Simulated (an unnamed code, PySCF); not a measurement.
Breaking the C1–Si2 bond in CH6Si (SMILES C[SiH3]) (multiplicity 1 held, fragments rigid). Energies count from the point at 1.876 Å.
Geometry at that point (charge 0, multiplicity 1):
```json
[
 {"atom": "C", "x (Å)": "-1.2365", "y (Å)": "-0.1163", "z (Å)": "0.0188"},
 {"atom": "Si", "x (Å)": "0.6312", "y (Å)": "0.0594", "z (Å)": "-0.0096"},
 {"atom": "H", "x (Å)": "-1.6836", "y (Å)": "0.5956", "z (Å)": "0.7151"},
 {"atom": "H", "x (Å)": "-1.5280", "y (Å)": "-1.1213", "z (Å)": "0.3295"},
 {"atom": "H", "x (Å)": "-1.6596", "y (Å)": "0.0675", "z (Å)": "-0.9705"},
 {"atom": "H", "x (Å)": "1.0209", "y (Å)": "1.4268", "z (Å)": "-0.4324"},
 {"atom": "H", "x (Å)": "1.2327", "y (Å)": "-0.9104", "z (Å)": "-0.9573"},
 {"atom": "H", "x (Å)": "1.2000", "y (Å)": "-0.1916", "z (Å)": "1.3372"}
]
```

Unrestricted levels (U-) break spin symmetry where that is lower. Active spaces are followed from a long bond inwards. Curves can end on different states.

Correlated levels freeze the cores. Rows in 3-21G, 6-31G* carry no dispersion term and start afresh at each structure (6-31G* with six Cartesian d functions). MP2/6-31G* freezes PySCF's default core.

Codes used: unnamed code; PySCF for 3-21G rows, 6-31G* rows. Each number belongs to the level named beside it.

Other levels give for the energy at R = 6.004 Å: U-PBE/cc-pV(T+d)Z 4.265; U-B3LYP/cc-pV(T+d)Z 4.178; U-wB97X-V/cc-pV(T+d)Z 4.497; FIC-MRCISD+Q on CASSCF(2,2)/cc-pV(T+d)Z 4.284 eV.

Common cheap choices:

| level | energy at R = 6.004 Å (eV) |
|---|---|
| R-HF/3-21G | 8.208 |
| R-HF/6-31G* | 8.265 |
| U-HF/6-31G* | 3.277 |
| R-B3LYP/6-31G* | 5.898 |
| R-MP2/6-31G* | 4.250 |

Doubts at one or more of the structures used: a restricted determinant that unrestricted orbitals would lower (R-HF/3-21G, R-HF/6-31G*, R-B3LYP/6-31G*, R-MP2/6-31G*); a spin-contaminated determinant (U-HF/6-31G*, U-PBE/cc-pV(T+d)Z, U-B3LYP/cc-pV(T+d)Z, U-wB97X-V/cc-pV(T+d)Z).
